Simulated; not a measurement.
High-frequency dielectric constant of solids drawn from the class of oxides, at two levels: LDA (plane waves, PAW), and PBEsol (PAW).

```
solid                                       LDA  PBEsol  shift (%)
-----------------------------------------  ----  ------  ---------
MgCO₃ (R-3c, No. 167)                      2.85    2.82       -1.1
ZnWO₄ (P2/c, No. 13)                       5.54    5.43       -2.0
corundum Cr₂O₃                             16.1    11.6        -28
B₂O₃ (P3₁21, No. 152)                      2.99    2.88       -3.7
antiferromagnetic (type II) rock-salt NiO  37.8    22.0        -42
rock-salt MgO                              3.18    3.25       +2.2
```

The shifts run from -42 % to +2.2 %, with a median of -2.8 %.

Of 6 rows, PBEsol is the larger in 1 and the smaller in 5.

Database compounds that came out metallic weren't drawn.

The program's runs of these crystals have no spin polarisation, but for corundum Cr2O3, antiferromagnetic (type II) rock-salt NiO.

Density-functional runs with spin start from opposed moments for corundum Cr2O3, opposed moments for antiferromagnetic (type II) rock-salt NiO.

Spin–orbit coupling is left out, also for the solids with elements from indium on (ZnWO4); its size isn't shown.

Each level is taken at its own relaxed cell. The program's density-functional and Hartree–Fock values are scalar-relativistic unless marked +SOC, with PAW data made under PBE.
